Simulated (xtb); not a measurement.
Input for xtb: GFN2-xTB on BH3 (SMILES B), a point of a bond scan (R = 2.379 Å).

```
$ xtb mol.xyz --gfn 2 --sp --chrg 0 --uhf 0
4

B      0.00000000     0.00000000     0.00000000
H     -0.25452550     2.36516710    -0.00289016
H     -0.96039555    -0.70151079    -0.01499152
H      1.08765831    -0.48107276     0.01643660
```

What total energy does the run end on?

-2.6046 hartree.
